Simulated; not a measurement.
Reaction: C3H9N (SMILES C(N)(C)C) → CH3 (SMILES [CH3], doublet) + C2H6N (SMILES [CH](C)N, doublet) (the C-C bond breaks)
Each species at its own B3LYP-D3(BJ)/def2-TZVP minimum, one conformer.

Total energies in hartree. Radicals and triplets start from unrestricted determinants; spin-orbit coupling is neglected. Correlated methods leave the cores frozen. No relativity.

```tsv
species	HF/cc-pVTZ	CCSD(T)/cc-pVTZ	HF/cc-pVQZ	CCSD(T)/cc-pVQZ	CCSD(T)/cc-pVDZ	CCSDT(Q)/cc-pVDZ
1: C3H9N (propan-2-amine, SMILES C(N)(C)C)	-173.35500	-174.18368	-173.36725	-174.23805	-173.98990	-173.99191
2: CH3 (SMILES [CH3], doublet)	-39.57748	-39.76098	-39.58026	-39.77245	-39.71583	-39.71634
3: C2H6N (SMILES C[CH]N, doublet)	-133.68308	-134.28200	-133.69307	-134.32395	-134.13481	-134.13648
```

### Question
Work out the bond dissociation energy (0 K, harmonic B3LYP-D3(BJ) zero-point energies) in kcal/mol: take Hartree-Fock from cc-pVQZ, extrapolate the CCSD(T) correlation energy as X^-3 (X = 3, 4), and add CCSDT(Q) - CCSD(T) in cc-pVDZ. The further terms named in the bracket sum to -0.01231 hartree. 1 hartree = 627.51 kcal/mol.

### Answer

Species 1: correlation (64·(-0.87080) - 27·(-0.82868))/37 = -0.90154; step -0.00201; E1 = -173.36725 + (-0.90154) + (-0.00201) = -174.27080
Species 2: correlation (64·(-0.19219) - 27·(-0.18350))/37 = -0.19853; step -0.00051; E2 = -39.58026 + (-0.19853) + (-0.00051) = -39.77930
Species 3: correlation (64·(-0.63088) - 27·(-0.59892))/37 = -0.65420; step -0.00167; E3 = -133.69307 + (-0.65420) + (-0.00167) = -134.34894
-1·E1 +1·E2 +1·E3 -0.01231 = 0.13025 hartree = 81.7 kcal/mol.
